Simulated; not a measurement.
C2H4, SMILES `C=C` (charge 0, multiplicity 1).

Z-matrix (Å, degrees):
```
C
C 1 1.3246
H 1 1.0834 2 121.75
H 2 1.0834 1 121.75 3 -180.00
H 1 1.0834 3 116.51 2 -180.00
H 2 1.0834 4 116.51 1 180.00
```
Charge 0, spin multiplicity 1.

### Question
Give the natural occupations of the active orbitals, the CASSCF energy and the corrected energy for the program with frozen-core SC-NEVPT2@CASSCF(2e,2o)/cc-pVTZ // B3LYP-D3(BJ)/def2-TZVP.

### Answer

```
Quantity                  Result
-------------------  -----------
natural occupations   1.92, 0.08
CASSCF energy        -78.0911 Ha
corrected energy     -78.4022 Ha
```
